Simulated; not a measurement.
# How far each method lies from UCCSDT(Q) for C₂HGe, quartet

Geometry: that of the C2HGe, doublet, kept fixed. The doublet lies 2.9 eV lower here.

| atom | x (Å) | y (Å) | z (Å) |
| --- | --- | --- | --- |
| C | 0.0000 | 0.4661 | 1.4721 |
| Ge | 0.0000 | 0.0392 | -0.4858 |
| C | 0.0000 | -0.8145 | 1.2874 |
| H | 0.0000 | 1.3267 | 2.1236 |

Basis cc-pVDZ. Only valence electrons are correlated (noble-gas cores and the filled d shells of p-block atoms frozen), which leaves 13 electrons in 44 orbitals. R marks a restricted (for open shells ROHF) determinant, U an unrestricted one. No spin–orbit coupling is included, and no scalar relativity.

Full CI isn't at hand for all of this; UCCSDT(Q) serves as the reference, and is uncertain by the last step of the cluster series or more.

* UHF ⟨S²⟩: 3.785
* T1 diagnostic (RCCSD): 0.0410
* largest doubles amplitude (RCCSD): 0.088
* T1 diagnostic (UCCSD): 0.0375

From what is known of these methods and the diagnostics, rank them by the size of their error in total energy against UCCSDT(Q) in cc-pVDZ, smallest first (an estimate: the text doesn't fix the numbers).
A. UCCSDT
B. UMP2
C. UCCSD(T)
D. UHF
E. UCCSD

A (1.12 kcal/mol), C (1.77 kcal/mol), E (12.48 kcal/mol), B (27.68 kcal/mol), D (210.92 kcal/mol).

All errors are against UCCSDT(Q) in cc-pVDZ. Within each family the higher level lies nearer, as is usual though not guaranteed.

Run times: 107 timed runs behind this (inputs of 4 atoms) needed 0.9 s to 2.3 min of wall time each (median 7 s), on one thread of Arm Neoverse V2. Among them: CCSD(T)/cc-pVDZ (12 runs), 2.6 to 37 s each; CCSDT(Q)/cc-pVDZ (12 runs), 12 s to 2.3 min each. The times give a sense of scale, and aren't a controlled comparison. The hosts were shared, and the program was a development build.
